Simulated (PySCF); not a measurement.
Gas-phase reaction: 3 C₂H₅F + C₄H₈ (1-butene) ⇌ CH₃CF₃ + 2 C₄H₁₀ (isobutane)

Energies from PySCF (xtb for GFN2), thermal terms from the rigid-rotor harmonic-oscillator model, ideal gas at 1 bar. S°(298 K) at PBE0/def2-TZVP differs from the NASA 1993 table for C₄H₈ (1-butene) (-15 J/mol/K); whether the harmonic model or the table's entry is off was not settled. † marks an energy on the PBE0/def2-TZVP geometry and frequencies; other levels use their own. MP2 and CCSD(T) freeze the core. All species are closed-shell singlets. MP2 isn't extrapolated to the basis-set limit; its ΔH°(298 K) is -259.4 kJ in def2-SVP and -223.8 kJ in def2-TZVPP. CCSD(T) isn't extrapolated to the basis-set limit. The harmonic model lacks anharmonicity and excited electronic states, which grow with temperature; levels with a mode under 35 cm⁻¹ are left out. Internal rotation in C₂H₅F, C₄H₈ (1-butene), CH₃CF₃, C₄H₁₀ (isobutane) is treated as a harmonic vibration of one conformer, which makes the entropy rough.

```csv
level,"ΔE electronic, kJ","ΔH°(298 K), kJ","ΔS°(298 K), J/K","ΔG°(1200 K), kJ"
CCSD(T)/def2-SVP†,-244,-241,-212,3
GFN2-xTB,-190,-179,-210,64
MP2/def2-TZVPP†,-227,-224,-212,19
PBE0/def2-SVP†,-249,-245,-212,-2
LDA/def2-TZVP†,-263,-260,-212,-17
```
ΔH° is lowest at LDA/def2-TZVP† and highest at GFN2-xTB. No reference value is set beside these.
